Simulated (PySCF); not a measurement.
# CH4FO−, an ion with solvent molecules: interaction energy, part 2 of 4

PySCF 2.14.0. Atoms count from 0, parts from 1. The steps go on from the part before.

### 5 Coupled-cluster interaction energy: CCSD(T) and MP2, 1.42 Å

Job settings and geometry (Å):

```
{"job": {"kind": "intercc", "basis": "aug-cc-pVDZ", "basis_mid": "aug-cc-pVTZ", "basis_large": "aug-cc-pVQZ"}, "charge": -1, "multiplicity": 1, "parts": [{"atoms": "0-0", "charge": -1, "multiplicity": 1}, {"atoms": "1-6", "charge": 0, "multiplicity": 1}]}
F     -0.407090    -0.229767     0.861346
C     -2.887962     0.612448    -0.944040
O     -2.811468    -0.222838     0.144989
H     -1.893613     0.857900    -1.354523
H     -3.380359     1.582342    -0.716141
H     -3.473699     0.163414    -1.770782
H     -1.773853    -0.242444     0.484342
```

Level: CCSD(T)/aug-cc-pVDZ and MP2/aug-cc-pVTZ, aug-cc-pVQZ counterpoise interaction energy, frozen core, gas phase.

Standard output:

```text
part 1, own basis, geometry of the cluster: E = -99.4507998838 (as before)

part 2, own basis, geometry of the cluster
final grid: 43904 points
cycle   1  E = -115.0219918390  dE =  6.465e-04  |g| = 4.695e-01  |ddm| = 3.967e+00
cycle   2  E = -115.0566163628  dE = -3.462e-02  |g| = 2.829e-01  |ddm| = 8.968e-01
cycle   3  E = -115.0695572598  dE = -1.294e-02  |g| = 4.210e-02  |ddm| = 3.103e-01
cycle   4  E = -115.0700443967  dE = -4.871e-04  |g| = 1.073e-02  |ddm| = 7.299e-02
cycle   5  E = -115.0700859965  dE = -4.160e-05  |g| = 2.917e-03  |ddm| = 2.420e-02
cycle   6  E = -115.0700903815  dE = -4.385e-06  |g| = 9.994e-04  |ddm| = 7.236e-03
cycle   7  E = -115.0700909875  dE = -6.059e-07  |g| = 2.517e-04  |ddm| = 2.788e-03
cycle   8  E = -115.0700910383  dE = -5.087e-08  |g| = 4.655e-05  |ddm| = 8.496e-04
cycle   9  E = -115.0700910401  dE = -1.755e-09  |g| = 1.173e-05  |ddm| = 1.468e-04
cycle  10  E = -115.0700910402  dE = -1.135e-10  |g| = 2.728e-06  |ddm| = 3.889e-05
converged SCF energy = -115.0700910402

part 1, own basis, relaxed alone: E = -99.4507998838 (as before)

part 2, own basis, relaxed alone: E = -115.0922550876 (as before)

cluster
final grid: 5744 points
cycle   1  E = -214.5732645403  dE = -4.307e-02  |g| = 1.038e-01  |ddm| = 9.329e-01
cycle   2  E = -214.5783134262  dE = -5.049e-03  |g| = 5.273e-02  |ddm| = 2.184e-01
cycle   3  E = -214.5792585515  dE = -9.451e-04  |g| = 2.811e-02  |ddm| = 8.917e-02
cycle   4  E = -214.5796021027  dE = -3.436e-04  |g| = 5.297e-03  |ddm| = 6.619e-02
cycle   5  E = -214.5796192334  dE = -1.713e-05  |g| = 1.556e-03  |ddm| = 1.532e-02
cycle   6  E = -214.5796204200  dE = -1.187e-06  |g| = 5.806e-04  |ddm| = 4.118e-03
cycle   7  E = -214.5796205296  dE = -1.096e-07  |g| = 1.514e-04  |ddm| = 1.184e-03
cycle   8  E = -214.5796205419  dE = -1.231e-08  |g| = 2.871e-05  |ddm| = 5.481e-04
cycle   9  E = -214.5796205423  dE = -4.134e-10  |g| = 8.718e-06  |ddm| = 1.168e-04
converged SCF energy = -214.5796205423

part 1 in the basis of the cluster
final grid: 5744 points
cycle   1  E = -99.4509242337  dE = -1.204e-04  |g| = 2.480e-03  |ddm| = 2.882e-01
cycle   2  E = -99.4509258493  dE = -1.616e-06  |g| = 3.146e-04  |ddm| = 4.132e-02
cycle   3  E = -99.4509259033  dE = -5.400e-08  |g| = 4.836e-05  |ddm| = 8.328e-03
cycle   4  E = -99.4509259050  dE = -1.684e-09  |g| = 2.900e-05  |ddm| = 9.624e-04
cycle   5  E = -99.4509259052  dE = -2.385e-10  |g| = 5.744e-06  |ddm| = 2.212e-04
converged SCF energy = -99.4509259052

part 2 in the basis of the cluster
final grid: 5744 points
cycle   1  E = -115.0701410833  dE = -5.006e-05  |g| = 1.344e-03  |ddm| = 2.952e-01
cycle   2  E = -115.0701415930  dE = -5.098e-07  |g| = 1.526e-04  |ddm| = 2.967e-02
cycle   3  E = -115.0701416012  dE = -8.170e-09  |g| = 1.290e-05  |ddm| = 3.869e-03
cycle   4  E = -115.0701416013  dE = -5.195e-11  |g| = 7.221e-06  |ddm| = 1.562e-04
converged SCF energy = -115.0701416013

Interaction energy (kcal/mol)
  counterpoise      -38.090
  uncorrected       -39.223
  dispersion part     0.000
  deformation        10.541
  binding           -27.550

Decomposition of the uncorrected value (kcal/mol)
  electrostatic     -45.264
  Pauli              39.430
  orbital           -31.017
  dispersion          0.000
  correlation        -2.372

Charge of each part in the cluster: -0.899 -0.101
part 1, own basis, geometry of the cluster: E = -99.4574528722 (as before)

part 2, own basis, geometry of the cluster
final grid: 43904 points
cycle   1  E = -115.0289412311  dE = -5.577e-04  |g| = 4.746e-01  |ddm| = 4.012e+00
cycle   2  E = -115.0637493628  dE = -3.481e-02  |g| = 2.854e-01  |ddm| = 7.964e-01
cycle   3  E = -115.0768631947  dE = -1.311e-02  |g| = 4.291e-02  |ddm| = 3.076e-01
cycle   4  E = -115.0773587313  dE = -4.955e-04  |g| = 1.096e-02  |ddm| = 6.416e-02
cycle   5  E = -115.0774013565  dE = -4.263e-05  |g| = 2.955e-03  |ddm| = 2.087e-02
cycle   6  E = -115.0774058065  dE = -4.450e-06  |g| = 1.023e-03  |ddm| = 6.470e-03
cycle   7  E = -115.0774064225  dE = -6.160e-07  |g| = 2.640e-04  |ddm| = 2.512e-03
cycle   8  E = -115.0774064780  dE = -5.549e-08  |g| = 4.890e-05  |ddm| = 8.706e-04
cycle   9  E = -115.0774064799  dE = -1.912e-09  |g| = 1.233e-05  |ddm| = 1.501e-04
cycle  10  E = -115.0774064800  dE = -1.247e-10  |g| = 2.935e-06  |ddm| = 3.904e-05
converged SCF energy = -115.0774064800

part 1, own basis, relaxed alone: E = -99.4574528722 (as before)

part 2, own basis, relaxed alone: E = -115.0997625886 (as before)

cluster
final grid: 5744 points
cycle   1  E = -214.5871720309  dE = -4.339e-02  |g| = 1.044e-01  |ddm| = 9.580e-01
cycle   2  E = -214.5922704389  dE = -5.098e-03  |g| = 5.352e-02  |ddm| = 2.007e-01
cycle   3  E = -214.5932258041  dE = -9.554e-04  |g| = 2.839e-02  |ddm| = 8.397e-02
cycle   4  E = -214.5935769290  dE = -3.511e-04  |g| = 5.410e-03  |ddm| = 6.387e-02
cycle   5  E = -214.5935942928  dE = -1.736e-05  |g| = 1.595e-03  |ddm| = 1.471e-02
cycle   6  E = -214.5935955444  dE = -1.252e-06  |g| = 5.924e-04  |ddm| = 4.223e-03
cycle   7  E = -214.5935956579  dE = -1.135e-07  |g| = 1.561e-04  |ddm| = 1.354e-03
cycle   8  E = -214.5935956708  dE = -1.286e-08  |g| = 3.010e-05  |ddm| = 7.290e-04
cycle   9  E = -214.5935956712  dE = -4.515e-10  |g| = 8.830e-06  |ddm| = 1.476e-04
converged SCF energy = -214.5935956712

part 1 in the basis of the cluster
final grid: 5744 points
cycle   1  E = -99.4574982571  dE = -4.099e-05  |g| = 1.306e-03  |ddm| = 2.380e-01
cycle   2  E = -99.4574987409  dE = -4.837e-07  |g| = 1.559e-04  |ddm| = 2.934e-02
cycle   3  E = -99.4574987601  dE = -1.924e-08  |g| = 4.464e-05  |ddm| = 5.768e-03
cycle   4  E = -99.4574987610  dE = -8.618e-10  |g| = 1.971e-05  |ddm| = 6.648e-04
converged SCF energy = -99.4574987610

part 2 in the basis of the cluster
final grid: 5744 points
cycle   1  E = -115.0774196922  dE = -1.347e-05  |g| = 6.177e-04  |ddm| = 2.800e-01
cycle   2  E = -115.0774198038  dE = -1.116e-07  |g| = 6.381e-05  |ddm| = 2.472e-02
cycle   3  E = -115.0774198054  dE = -1.596e-09  |g| = 4.024e-06  |ddm| = 2.821e-03
cycle   4  E = -115.0774198054  dE = -9.891e-12  |g| = 1.266e-06  |ddm| = 1.153e-04
converged SCF energy = -115.0774198054

Interaction energy (kcal/mol)
  counterpoise      -38.535
  uncorrected       -39.283
  dispersion part     0.000
  deformation        10.797
  binding           -27.738

Decomposition of the uncorrected value (kcal/mol)
  electrostatic     -45.074
  Pauli              39.474
  orbital           -31.256
  dispersion          0.000
  correlation        -2.428

Charge of each part in the cluster: -0.899 -0.101
part 1 in the basis of the cluster: E(HF) = -99.428521160  E2 = -0.239475412  E(CCSD corr) = -0.236173178  (T) = -0.006419905
part 2 in the basis of the cluster: E(HF) = -115.039957965  E2 = -0.365935349  E(CCSD corr) = -0.389083326  (T) = -0.010995960
cluster: E(HF) = -214.526099605  E2 = -0.606087972  E(CCSD corr) = -0.625120818  (T) = -0.018012648

Counterpoise interaction energy (kcal/mol)
  hf_small                 -36.157
  mp2_small                -36.582
  ccsd_small               -36.072
  ccsdt_small              -36.447
  hf_large                 -36.820
  mp2_large                -38.535
  hf_middle                -36.743
  mp2_middle               -38.090
  scs_mp2_large            -37.081
  mp2_limit                -38.803
  ccsdt_less_mp2             0.136
  ccsdt_limit_estimate     -38.667
  bsse_mp2_large             0.748
```

It took 3.7 min on 1 thread of Arm Neoverse N1, shared host; peak memory 1.4 GiB.

Contacts at this geometry (a selection, picked against the atoms' radii; other short pairs can be missing):

| atoms | distance (Å) | kind (by distance and angle) | angle (°) |
| --- | --- | --- | --- |
| H6···F0 | 1.42 | hydrogen bond | 177 |

Differences are taken before rounding.

```csv
method,interaction energy (kcal/mol),"from CCSD(T), limit estimate (kcal/mol)"
HF/aug-cc-pVDZ,-36.16,+2.51
MP2/aug-cc-pVDZ,-36.58,+2.08
CCSD/aug-cc-pVDZ,-36.07,+2.59
CCSD(T)/aug-cc-pVDZ,-36.45,+2.22
HF/aug-cc-pVQZ,-36.82,+1.85
MP2/aug-cc-pVQZ,-38.53,+0.13
SCS-MP2/aug-cc-pVQZ,-37.08,+1.59
"MP2, extrapolated",-38.80,-0.14
"CCSD(T), limit estimate",-38.67,0
```

These energies keep the parts at their geometry in the cluster; deforming them to it costs 10.80 kcal/mol (MP2).

### 6 Coupled-cluster interaction energy: CCSD(T) and MP2, 1.23 Å

Job settings and geometry (Å):

```
{"job": {"kind": "intercc", "basis": "aug-cc-pVDZ", "basis_mid": "aug-cc-pVTZ", "basis_large": "aug-cc-pVQZ"}, "charge": -1, "multiplicity": 1, "parts": [{"atoms": "0-0", "charge": -1, "multiplicity": 1}, {"atoms": "1-6", "charge": 0, "multiplicity": 1}]}
F     -0.407090    -0.229767     0.861346
C     -2.701585     0.614176    -0.892630
O     -2.625091    -0.221110     0.196399
H     -1.707236     0.859628    -1.303113
H     -3.193982     1.584071    -0.664731
H     -3.287322     0.165142    -1.719372
H     -1.587476    -0.240716     0.535752
```

Method: CCSD(T)/aug-cc-pVDZ and MP2/aug-cc-pVTZ, aug-cc-pVQZ counterpoise interaction energy, frozen core, gas phase.

Standard output:

```text
part 1, own basis, geometry of the cluster: E = -99.4507998838 (as before)

part 2, own basis, geometry of the cluster: E = -115.0700910127 (as before)

part 1, own basis, relaxed alone: E = -99.4507998838 (as before)

part 2, own basis, relaxed alone: E = -115.0922550876 (as before)

cluster
final grid: 5744 points
cycle   1  E = -214.5706677156  dE = -7.256e-02  |g| = 1.361e-01  |ddm| = 1.342e+00
cycle   2  E = -214.5788458468  dE = -8.178e-03  |g| = 6.704e-02  |ddm| = 2.999e-01
cycle   3  E = -214.5803246187  dE = -1.479e-03  |g| = 3.485e-02  |ddm| = 1.216e-01
cycle   4  E = -214.5807973636  dE = -4.727e-04  |g| = 6.077e-03  |ddm| = 8.039e-02
cycle   5  E = -214.5808180248  dE = -2.066e-05  |g| = 2.089e-03  |ddm| = 1.826e-02
cycle   6  E = -214.5808194577  dE = -1.433e-06  |g| = 7.056e-04  |ddm| = 4.284e-03
cycle   7  E = -214.5808196392  dE = -1.816e-07  |g| = 1.433e-04  |ddm| = 1.645e-03
cycle   8  E = -214.5808196512  dE = -1.200e-08  |g| = 2.450e-05  |ddm| = 5.469e-04
cycle   9  E = -214.5808196516  dE = -3.403e-10  |g| = 5.529e-06  |ddm| = 1.330e-04
converged SCF energy = -214.5808196516

part 1 in the basis of the cluster
final grid: 5744 points
cycle   1  E = -99.4509609788  dE = -1.568e-04  |g| = 2.770e-03  |ddm| = 3.805e-01
cycle   2  E = -99.4509629372  dE = -1.958e-06  |g| = 3.435e-04  |ddm| = 5.290e-02
cycle   3  E = -99.4509629968  dE = -5.968e-08  |g| = 4.224e-05  |ddm| = 9.931e-03
cycle   4  E = -99.4509629987  dE = -1.898e-09  |g| = 1.966e-05  |ddm| = 1.103e-03
cycle   5  E = -99.4509629989  dE = -1.449e-10  |g| = 7.880e-06  |ddm| = 1.310e-04
converged SCF energy = -99.4509629989

part 2 in the basis of the cluster
final grid: 5744 points
cycle   1  E = -115.0701524204  dE = -6.131e-05  |g| = 1.526e-03  |ddm| = 3.945e-01
cycle   2  E = -115.0701530355  dE = -6.151e-07  |g| = 1.713e-04  |ddm| = 3.863e-02
cycle   3  E = -115.0701530453  dE = -9.755e-09  |g| = 1.500e-05  |ddm| = 4.847e-03
cycle   4  E = -115.0701530453  dE = -6.281e-11  |g| = 8.385e-06  |ddm| = 1.754e-04
converged SCF energy = -115.0701530453

Interaction energy (kcal/mol)
  counterpoise      -38.198
  uncorrected       -39.804
  dispersion part     0.000
  deformation        10.541
  binding           -27.657

Decomposition of the uncorrected value (kcal/mol)
  electrostatic     -61.556
  Pauli              75.858
  orbital           -51.905
  dispersion          0.000
  correlation        -2.201

Charge of each part in the cluster: -0.861 -0.139
part 1, own basis, geometry of the cluster: E = -99.4574528722 (as before)

part 2, own basis, geometry of the cluster: E = -115.0774064520 (as before)

part 1, own basis, relaxed alone: E = -99.4574528722 (as before)

part 2, own basis, relaxed alone: E = -115.0997625886 (as before)

cluster
final grid: 5744 points
cycle   1  E = -214.5845695956  dE = -7.254e-02  |g| = 1.366e-01  |ddm| = 1.371e+00
cycle   2  E = -214.5927982971  dE = -8.229e-03  |g| = 6.800e-02  |ddm| = 2.642e-01
cycle   3  E = -214.5942889901  dE = -1.491e-03  |g| = 3.516e-02  |ddm| = 1.107e-01
cycle   4  E = -214.5947732253  dE = -4.842e-04  |g| = 6.171e-03  |ddm| = 7.618e-02
cycle   5  E = -214.5947939538  dE = -2.073e-05  |g| = 2.123e-03  |ddm| = 1.721e-02
cycle   6  E = -214.5947954579  dE = -1.504e-06  |g| = 7.365e-04  |ddm| = 4.356e-03
cycle   7  E = -214.5947956499  dE = -1.920e-07  |g| = 1.476e-04  |ddm| = 1.802e-03
cycle   8  E = -214.5947956625  dE = -1.258e-08  |g| = 2.587e-05  |ddm| = 7.258e-04
cycle   9  E = -214.5947956629  dE = -3.713e-10  |g| = 5.768e-06  |ddm| = 1.695e-04
converged SCF energy = -214.5947956629

part 1 in the basis of the cluster
final grid: 5744 points
cycle   1  E = -99.4575072682  dE = -4.966e-05  |g| = 1.391e-03  |ddm| = 3.206e-01
cycle   2  E = -99.4575078255  dE = -5.573e-07  |g| = 1.681e-04  |ddm| = 3.947e-02
cycle   3  E = -99.4575078471  dE = -2.159e-08  |g| = 4.387e-05  |ddm| = 7.422e-03
cycle   4  E = -99.4575078480  dE = -9.099e-10  |g| = 2.155e-05  |ddm| = 7.926e-04
converged SCF energy = -99.4575078480

part 2 in the basis of the cluster
final grid: 5744 points
cycle   1  E = -115.0774228721  dE = -1.671e-05  |g| = 6.877e-04  |ddm| = 3.675e-01
cycle   2  E = -115.0774230001  dE = -1.281e-07  |g| = 6.872e-05  |ddm| = 3.283e-02
cycle   3  E = -115.0774230019  dE = -1.819e-09  |g| = 4.404e-06  |ddm| = 3.742e-03
cycle   4  E = -115.0774230020  dE = -1.162e-11  |g| = 9.583e-07  |ddm| = 1.575e-04
converged SCF energy = -115.0774230020

Interaction energy (kcal/mol)
  counterpoise      -38.841
  uncorrected       -39.884
  dispersion part     0.000
  deformation        10.797
  binding           -28.044

Decomposition of the uncorrected value (kcal/mol)
  electrostatic     -61.594
  Pauli              75.923
  orbital           -51.937
  dispersion          0.000
  correlation        -2.276

Charge of each part in the cluster: -0.861 -0.139
part 1 in the basis of the cluster: E(HF) = -99.428568099  E2 = -0.240094237  E(CCSD corr) = -0.236789532  (T) = -0.006501892
part 2 in the basis of the cluster: E(HF) = -115.039997936  E2 = -0.366171841  E(CCSD corr) = -0.389304701  (T) = -0.011014686
cluster: E(HF) = -214.526256371  E2 = -0.605318598  E(CCSD corr) = -0.624472756  (T) = -0.017886258

Counterpoise interaction energy (kcal/mol)
  hf_small                 -36.201
  mp2_small                -35.607
  ccsd_small               -35.184
  ccsdt_small              -35.416
  hf_large                 -37.566
  mp2_large                -38.841
  hf_middle                -37.465
  mp2_middle               -38.198
  scs_mp2_large            -37.042
  mp2_limit                -39.236
  ccsdt_less_mp2             0.191
  ccsdt_limit_estimate     -39.045
  bsse_mp2_large             1.043
```

It took 3.5 min on 1 thread of Arm Neoverse N1, shared host; peak memory 1.5 GiB.

Contacts at this geometry (a selection, picked against the atoms' radii; other short pairs can be missing):

```
  atoms  distance (Å)  kind (by distance and angle)  angle (°)
H6···F0          1.23                 hydrogen bond        177
```

Differences are taken before rounding.

```
                 method  interaction energy (kcal/mol)  from CCSD(T), limit estimate (kcal/mol)
         HF/aug-cc-pVDZ                         -36.20                                    +2.84
        MP2/aug-cc-pVDZ                         -35.61                                    +3.44
       CCSD/aug-cc-pVDZ                         -35.18                                    +3.86
    CCSD(T)/aug-cc-pVDZ                         -35.42                                    +3.63
         HF/aug-cc-pVQZ                         -37.57                                    +1.48
        MP2/aug-cc-pVQZ                         -38.84                                    +0.20
    SCS-MP2/aug-cc-pVQZ                         -37.04                                    +2.00
      MP2, extrapolated                         -39.24                                    -0.19
CCSD(T), limit estimate                         -39.05                                        0
```

These energies keep the parts at their geometry in the cluster; deforming them to it costs 10.80 kcal/mol (MP2).

[end of part 2 of 4]
